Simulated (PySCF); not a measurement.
# S2F2 (SMILES FS(F)=S) at CCSD(T)/STO-6G

Aim: the vertical ionisation energy of S2F2 at CCSD(T)/STO-6G, from 2 runs. Input form: a Python script.

The results are computed with PySCF 2.14.0.

8 further runs of the same task are left out: 8 set aside as unsound or not needed.

## Step 1: The structure to begin with

S2F2: 4 atoms, total charge 0, spin state singlet. SMILES: `FS(F)=S`. Geometry: relaxed at PBE0-D4/def2-TZVP.

Bond lengths: F1–S2 1.606 Å, S2–F3 1.606 Å, S2–S4 1.859 Å. Angles: F1–S2–F3 92.0°, F1–S2–S4 107.9°, F3–S2–S4 107.9°.

## Step 2: A single-point energy at CCSD(T)/STO-6G

input.xyz

```xyz
4

F      0.734930     0.336790     1.199050
S     -0.480890    -0.090070     0.240730
F      0.313460    -1.382440    -0.286190
S     -0.567510     1.135710    -1.153590
```

calc.py

```python
# Thio-thionyl fluoride
from pyscf import gto, cc

molecule = gto.M(
    atom='input.xyz',
    max_memory=1860,
    verbose=3,
    basis='sto-6g',
)

calc0 = molecule.RHF()
calc0.conv_tol = 1e-10
calc0.kernel()
if not calc0.converged:
    calc0 = calc0.newton().run(calc0.mo_coeff, calc0.mo_occ)

mycc = cc.CCSD(calc0, frozen=12)
mycc.kernel()
e_t = mycc.ccsd_t()
e_final = mycc.e_tot + e_t
print('E(%s) = %.9f' % ('CCSD(T)', e_final))
```

Launch:

```console
$ OMP_NUM_THREADS=1 python calc.py
```

Log:

```text
converged SCF energy = -990.069303806444
E(CCSD) = -990.1862602331794  E_corr = -0.116956426735665
CCSD(T) correction = -0.0058867349551123
E(CCSD(T)) = -990.192146968
```

It took 1.6 s on 1 thread of Arm Neoverse V1, shared host; peak memory 0.12 GiB.

## Step 3: The doublet cation at the same level

calc.py

```python
from pyscf import gto, scf, cc

system = gto.M(
    atom='''
F      1.388816     0.636441     2.265876
S     -0.908750    -0.170208     0.454914
F      0.592354    -2.612433    -0.540821
S     -1.072438     2.146181    -2.179969
''',
    max_memory=1860,
    unit='bohr',
    basis='sto-6g',
    verbose=4,
    charge=1,
    spin=1,
)

hf = scf.UHF(system)
hf.conv_tol = 1e-10
hf.kernel()
if not hf.converged:
    hf = hf.newton().run(hf.mo_coeff, hf.mo_occ)

mycc = cc.CCSD(hf, frozen=12)
mycc.kernel()
e_t = mycc.ccsd_t()
e_final = mycc.e_tot + e_t
print(f'total energy: {e_final:.8f} hartree')
```

Launch:

```console
$ OMP_NUM_THREADS=1 python calc.py
```

Log:

```text
PySCF version 2.14.0

[INPUT] num. atoms = 4
[INPUT] num. electrons = 49
[INPUT] charge = 1
[INPUT] spin (= nelec alpha-beta = 2S) = 1
[INPUT] symmetry False subgroup None
[INPUT] Mole.unit = bohr
[INPUT] Symbol           X                Y                Z      unit          X                Y                Z       unit  Magmom
[INPUT]  1 F      0.734929777361   0.336790073295   1.199049941971 AA    1.388816000000   0.636441000000   2.265876000000 Bohr   0.0
[INPUT]  2 S     -0.480889790424  -0.090070194716   0.240730121728 AA   -0.908750000000  -0.170208000000   0.454914000000 Bohr   0.0
[INPUT]  3 F      0.313460237597  -1.382440008655  -0.286190148387 AA    0.592354000000  -2.612433000000  -0.540821000000 Bohr   0.0
[INPUT]  4 S     -0.567509749725   1.135710075709  -1.153589915312 AA   -1.072438000000   2.146181000000  -2.179969000000 Bohr   0.0

nuclear repulsion = 240.671048943848
number of shells = 16
number of NR pGTOs = 168
number of NR cGTOs = 28
basis = sto-6g
ecp = {}

[... 85 lines left out ...]
converged SCF energy = -989.892649347889  <S^2> = 0.75964648  2S+1 = 2.0096233
[... 12 lines left out ...]
Init t2, MP2 energy = -0.0857472953459142
[... 20 lines left out ...]
UCCSD converged
[... 2 lines left out ...]
total energy: -990.01518402 hartree
```

Wall time 1.7 s (1 thread of Arm Neoverse V1, shared host); peak memory 0.1 GiB.

## Step 4: Results

At CCSD(T)/STO-6G, 12 core orbitals frozen:

| quantity | value |
| --- | --- |
| singlet S2F2: total energy | -990.19215 Eh |
| singlet S2F2: dipole moment (Hartree–Fock density) | 2.42 D |
| singlet S2F2: HOMO energy (Hartree–Fock orbitals) | -5.79 eV |
| singlet S2F2: LUMO energy (Hartree–Fock orbitals) | 7.38 eV |
| singlet S2F2: HOMO–LUMO gap (Hartree–Fock orbitals) | 13.17 eV |
| singlet S2F2: correlation energy (12 core orbitals frozen) | -122.8 mEh |
| singlet S2F2: (T) correction | -5.89 mEh |
| singlet S2F2: T1 diagnostic | 0.019 |
| doublet cation: total energy | -990.01518 Eh |
| doublet cation: HOMO energy (Hartree–Fock orbitals) (highest over α and β) | -16.04 eV |
| doublet cation: LUMO energy (Hartree–Fock orbitals) (lowest over α and β) | -3.91 eV |
| doublet cation: correlation energy (12 core orbitals frozen) | -122.5 mEh |
| doublet cation: (T) correction | -4.00 mEh |
| doublet cation: ⟨S²⟩ of the reference determinant | 0.760 |
| doublet cation: T1 diagnostic | 0.018 |
| vertical ionisation energy (to the doublet cation) | 4.815 eV |

In words: The vertical ionisation energy comes to 4.82 eV (465 kJ/mol). In a minimal basis such a difference can be off by several eV, whatever the method. Mulliken charges (singlet S2F2) of the mean-field density run from -0.28 on S4 to +0.69 on S2; they depend strongly on the basis. The triples (singlet S2F2) make up 4.8 % of the correlation energy. Mulliken charges (doublet cation) of the mean-field density run from -0.07 on F1 to +0.80 on S2. The triples (doublet cation) make up 3.3 % of the correlation energy.
